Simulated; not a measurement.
Job for the program: R-PBE0/def2-TZVPPD on NH3 (SMILES N). Files ending in .json are basis or fitting sets from the Basis Set Exchange.

Input:
```yaml
crystal:
  periodic: [false, false, false]
  atoms:
    - {symbol: N, position_ang: [-0.59425037, 0.29204150, 2.55530290]}
    - {symbol: H, position_ang: [-1.58757803, 0.10579508, 2.46808189]}
    - {symbol: H, position_ang: [-0.25005719, -0.19355090, 3.37672084]}
    - {symbol: H, position_ang: [-0.46835167, 1.28839341, 2.69822457]}
basis:
  gaussian:
    orbitals: def2-TZVPPD.json
hamiltonian:
  xc: {name: PBE0}
scf: {lower_state_search: off}
```

Task: What total energy does the run end on?

Result: -56.5171 hartree.
